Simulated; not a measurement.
Species: spiropentane, C$_{5}$H$_{8}$, net charge 0, singlet state. 
Structure (B3LYP-D3(BJ)/def2-TZVP minimum search):
```
C
C 1 1.4770
H 2 1.0830 1 118.52
H 2 1.0830 3 114.62 1 -147.87
C 1 1.4770 2 62.21 3 106.69
H 5 1.0830 1 118.52 2 106.69
H 5 1.0830 6 114.62 1 -147.87
C 1 1.4770 2 137.15 3 -122.74
H 8 1.0830 1 118.52 2 -122.74
H 8 1.0830 9 114.62 1 -147.87
C 1 1.4770 2 137.15 3 -23.88
H 11 1.0830 1 118.52 2 122.74
H 11 1.0830 12 114.62 1 147.87
```

Quantity: vertical triplet-singlet gap (E(triplet) - E(singlet); each state is the SCF solution reached for its spin; the molecule has degenerate orbitals, so one determinant may break the symmetry; for the triplet the Hartree-Fock reference is unstable and T1 is 0.022), in kcal/mol. Correlated levels leave the core frozen unless marked. Open shells are spin-unrestricted. Spin-orbit coupling is left out. Non-relativistic. 

| level | program | vertical triplet-singlet gap (kcal/mol) |
|---|---|---|
| PBE/def2-TZVPD | unnamed code | 157.6 |
| B3LYP/def2-TZVPD | unnamed code | 163.4 |
| PBE0/def2-TZVPD | unnamed code | 166.7 |
| BHLYP/def2-TZVPD | unnamed code | 171.7 |
| CAM-B3LYP/def2-TZVPD | unnamed code | 172.8 |
| wB97M-V/def2-TZVPD | unnamed code | 177.7 |
| B2PLYP/def2-TZVPD | unnamed code | 167.3 |
| RI-MP2/aug-cc-pVTZ | unnamed code | 175.5 |
| CCSD(T)/aug-cc-pVDZ | unnamed code | 163.9 |
